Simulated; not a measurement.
`CCCCS` and `S=CCCS` differ in one atom or group.

PBE0-D4/def2-TZVP geometries, multiplicity 1. Each molecule was computed in one conformer, which needn't be the lowest.

```
                             property  `CCCCS`
  HOMO–LUMO gap (PBE/def2-TZVPP) / eV     5.08
    LUMO energy (PBE/def2-TZVPP) / eV    -0.38
    HOMO energy (PBE/def2-TZVPP) / eV    -5.46
  HOMO energy (B3LYP/def2-TZVPP) / eV    -6.47
LUMO energy (ωB97M-V/def2-TZVPP) / eV     2.22
  LUMO energy (B3LYP/def2-TZVPP) / eV     0.24
```

Question: Give the same properties after the change, and the shifts. (An estimate is asked.)

Answer: The calculation gave: 
```csv
property,`S=CCCS`,shift
HOMO–LUMO gap (PBE/def2-TZVPP) / eV,2.04,-3.04
LUMO energy (PBE/def2-TZVPP) / eV,-3.25,-2.87
HOMO energy (PBE/def2-TZVPP) / eV,-5.29,0.17
HOMO energy (B3LYP/def2-TZVPP) / eV,-6.29,0.18
LUMO energy (ωB97M-V/def2-TZVPP) / eV,-0.14,-2.36
LUMO energy (B3LYP/def2-TZVPP) / eV,-2.50,-2.74
```

With PBE0 the HOMO rises by 0.18 eV and the LUMO falls by 2.85 eV, so the gap narrows by about 3.03 eV. PBE moves the HOMO by 0.17 eV and ωB97M-V by 0.22 eV.

B3LYP here is the variant with VWN-RPA as its local correlation; programs differ in this.

Positive LUMOs are unbound, so they and the gaps depend on the basis.

Wall times of runs on species here (11 to 15 atoms): PBE0-D4/def2-TZVPP single point (2 runs), 3.4 to 4.6 s each; B97M-V/def2-TZVPP single point, 15 s; PBE0-D4/def2-TZVP relaxation (2 runs), 26 to 42 s each; PBE0-D4/def2-TZVP vibrational analysis, 4.7 min. They ran on 4 threads of Arm Neoverse V1 or Arm Neoverse V2. The hosts were shared with other jobs. The program was a development build.
